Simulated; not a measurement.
HgI (I4/mmm, No. 139) was calculated with r²SCAN+rVV10 (plane waves, PAW).

Numerical settings: plane-wave cutoff 560 eV, 10×10×10 k mesh, Fermi–Dirac smearing 0.01 eV, scalar-relativistic PAW data made under PBE.

Cell (relaxed at this level):

```xyz
4
Lattice="-2.4464 2.4464 5.8746 2.4464 -2.4464 5.8746 2.4464 2.4464 -5.8746" Properties=species:S:1:pos:R:3 pbc="T T T"
Hg     0.0000     0.0000    10.4430
Hg     0.0000     0.0000     1.3062
I      0.0000     0.0000     7.6760
I      0.0000     0.0000     4.0732
```

Question: Predict the band gap, smallest direct gap on the k points sampled and direct gap at Γ.

Answer: 
* **band gap**: 1.70 eV
* **smallest direct gap on the k points sampled**: 2.20 eV
* **direct gap at Γ**: 4.27 eV

Spin–orbit coupling is not included; with these elements it can move the gap by several tenths of an eV or more.

Computed values are for the static lattice.

Cost on a shared machine: about 2.4 core-minutes (a rough figure).

The program is an electronic-structure code.
